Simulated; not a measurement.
Cost and result for the atomization energy of `FC#CS` (5 atoms, 4 bonds).

The species carries charge 0 and has multiplicity 1. All single points use the PBE0-D4/def2-TZVP geometry. It is one conformer, not always the lowest. Program: an electronic-structure code. All runs use 2 threads of an Arm Neoverse V2 on a shared host. Times are those of one run each, without the atoms' runs, and a repeat can differ threefold. Electronic energies, without spin–orbit coupling; frozen cores. CCSD(T)/CBS adds CCSD(T) − MP2 in def2-TZVPP to the MP2 limit, and its time is that of the two runs behind it. T1 = 0.013. B3LYP takes the VWN-RPA correlation (the form of Gaussian; ORCA's B3LYP/G). HSE06 is the plane-wave form, built on full-range PBE exchange.

CCSD(T)/CBS is a level of theory with its own doubt, some kJ/mol a heavy atom from the limit and from the frozen cores, so smaller differences don't rank the functionals.

```
                            level  functions  wall time
                 CCSD(T)/def2-SVP         65      0.8 s
             revPBE-D4/def2-TZVPP        149        1 s
              HSE06-D4/def2-TZVPP        149      1.4 s
              BHLYP-D4/def2-TZVPP        149      1.4 s
B3LYP-D4/def2-TZVPP (with forces)        149      1.6 s
            r2SCANh-D4/def2-TZVPP        149      2.3 s
                B2PLYP/def2-TZVPP        149      2.3 s
               ωB97X-V/def2-TZVPP        149      3.4 s
                B97M-V/def2-TZVPP        149      3.7 s
 ωB97M-V/def2-TZVPP (with forces)        149      4.4 s
                   MP2/def2-QZVPP        271      5.5 s
               CCSD(T)/def2-TZVPP        149       15 s
                CCSD(T)/CBS(def2)          –       20 s
```

Question: What atomization energy does each give, and how far from CCSD(T)/CBS? (Estimate.)

Answer: Computed: 
| level | atomization (kJ/mol) | difference from CCSD(T)/CBS | per bond |
| --- | --- | --- | --- |
| CCSD(T)/def2-SVP | 1783.3 | -112.7 | -28.2 |
| revPBE-D4/def2-TZVPP | 1946.6 | 50.6 | 12.6 |
| HSE06-D4/def2-TZVPP | 1938.6 | 42.6 | 10.6 |
| BHLYP-D4/def2-TZVPP | 1782.7 | -113.3 | -28.3 |
| B3LYP-D4/def2-TZVPP (with forces) | 1901.5 | 5.5 | 1.4 |
| r2SCANh-D4/def2-TZVPP | 1892.8 | -3.2 | -0.8 |
| B2PLYP/def2-TZVPP | 1886.9 | -9.1 | -2.3 |
| ωB97X-V/def2-TZVPP | 1906.7 | 10.7 | 2.7 |
| B97M-V/def2-TZVPP | 1917.7 | 21.7 | 5.4 |
| ωB97M-V/def2-TZVPP (with forces) | 1918.3 | 22.3 | 5.6 |
| MP2/def2-QZVPP | 1963.1 | 67.1 | 16.8 |
| CCSD(T)/def2-TZVPP | 1830.5 | -65.5 | -16.4 |
| CCSD(T)/CBS(def2) | 1896.0 | 0.0 | 0.0 |

From BLYP to BHLYP (50 % exact exchange), in def2-TZVPP and without D4, the atomization energy moves by −143.2 kJ/mol: exact exchange takes away binding that semilocal exchange gives to molecules. In def2-TZVPP, CCSD(T) changes the Hartree–Fock value by +613.4 kJ/mol (the triples alone add +56.2 kJ/mol) and MP2 changes it by +707.5 kJ/mol; breaking electron pairs costs correlation energy, which Hartree–Fock lacks. At CCSD(T), def2-SVP lies −112.7 kJ/mol from the extrapolated value and def2-TZVPP −65.6 kJ/mol: correlation converges slowly with the basis, and small sets miss more of it in the bonded molecule than in its fragments.
